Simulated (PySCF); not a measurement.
Computed with B3LYP-D3(BJ)/def2-TZVP // B3LYP-D3(BJ)/def2-SVP (PySCF 2.14.0). All species are isolated molecules in the gas phase. B3LYP has the VWN-RPA correlation part, as in Gaussian. 

Reference species (SMILES): `n1ccccc1` (neutral, multiplicity 1).

```yaml
dipole_moment: 2.22 D
HOMO: -7.16 eV
```

Changed species: `N` (free base NH3; the reference has free base pyridine).

Q: What does the change do to the dipole moment and HOMO?

A: the dipole moment falls by 0.44 D, to 1.78 D; the HOMO falls by 0.29 eV, to -7.45 eV.
